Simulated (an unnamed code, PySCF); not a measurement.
Molecule: AlH, net charge 0, singlet state. 
Geometry from a B3LYP-D3(BJ)/def2-TZVP (unnamed code) optimisation:
SMILES: [AlH]
```xyz
2

Al     0.0000     0.0000    -0.1187
H      0.0000     0.0000     1.5432
```
Charge 0, spin multiplicity 1.

Total electronic energies in hartree. Correlated levels leave the core frozen unless marked. Spin-orbit coupling is left out. Non-relativistic. CBS(X,Y): correlation extrapolated as X^-3; Hartree-Fock from the larger set (for Q and 5 zeta extrapolated as (X+1)exp(-9√X)).

The Hartree-Fock reference is unstable (checked in the largest basis), which strains HF and MP2. 

```tsv
level	program	energy (Eh)
revPBE/def2-TZVPD	unnamed code	(withheld)
MN15/def2-TZVPD	PySCF	-242.88037
LC-wPBE/def2-TZVPD	unnamed code	-242.88464
B2GP-PLYP/def2-TZVPD	unnamed code	-242.81809
RI-MP2/aug-cc-pV(Q+d)Z	unnamed code	-242.53056
CCSD/def2-TZVPPD	unnamed code	-242.54058
CCSD(T)/cc-pV(T+d)Z	unnamed code	-242.54626
CCSD(T)/def2-TZVPP	unnamed code	-242.54147
CCSD(T)/CBS(cc-pV(Q+d)Z,cc-pV(5+d)Z)	unnamed code	-242.5524
```

**Question.** Some entries are withheld; supply them.

**Answer.** 
- revPBE/def2-TZVPD, energy (Eh): -242.92775
